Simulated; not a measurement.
C4H6F2 (`C/C=C(/F)CF`) at its PBE0-D4/def2-TZVP geometry, where that method's forces vanish. Total charge 0; spin multiplicity 1.

```tsv
atom	x (Å)	y (Å)	z (Å)
C1	-0.993	-1.369	0.117
C2	0.396	-0.873	0.329
C3	0.878	0.340	0.126
F4	2.185	0.579	0.385
C5	0.284	1.620	-0.359
F6	-1.052	1.522	-0.653
H7	-1.400	-1.762	1.054
H8	-1.664	-0.600	-0.253
H9	-0.992	-2.199	-0.596
H10	1.125	-1.591	0.699
H11	0.817	1.944	-1.260
H12	0.416	2.390	0.410
```

For each bond, give half the difference of the two atoms' forces along it (eV/Å; positive pushes the atoms apart) under PBE-D4, r2SCAN-D4, B3LYP-D4, ωB97M-V in def2-TZVPP. (An estimate is asked.)

The program gave:
```
  bond  length (Å)  PBE-D4  r2SCAN-D4  B3LYP-D4  ωB97M-V
 C1–C2       1.490   -0.19       0.01      0.19     0.31
 C1–H7       1.094    0.12      -0.01     -0.06    -0.11
 C1–H8       1.086    0.12      -0.04     -0.07    -0.10
 C1–H9       1.094    0.12      -0.01     -0.06    -0.11
 C2–C3       1.321    0.33       0.09     -0.13    -0.29
C2–H10       1.087    0.05      -0.07     -0.12    -0.11
 C3–F4       1.354    0.48       0.32      0.40     0.30
 C3–C5       1.492   -0.28      -0.15     -0.01     0.15
 C5–F6       1.372    0.53       0.35      0.41     0.28
C5–H11       1.096    0.10      -0.06     -0.14    -0.18
C5–H12       1.096    0.10      -0.06     -0.14    -0.18
```

B3LYP here is the variant with VWN-RPA as its local correlation; programs differ in this.

Wall-clock times of runs on this molecule (12 atoms): PBE-D4/def2-TZVPP single point, 3 s; PBE0-D4/def2-TZVPP single point, 3.5 s; B3LYP-D4/def2-TZVPP single point, 5.5 s; r2SCAN-D4/def2-TZVPP single point, 6 s; wB97M-V/def2-TZVPP single point, 14 s; PBE0-D4/def2-TZVP relaxation, 43 s. They ran on 4 threads of Arm Neoverse V1. The hosts were shared with other jobs. The program was a development build.
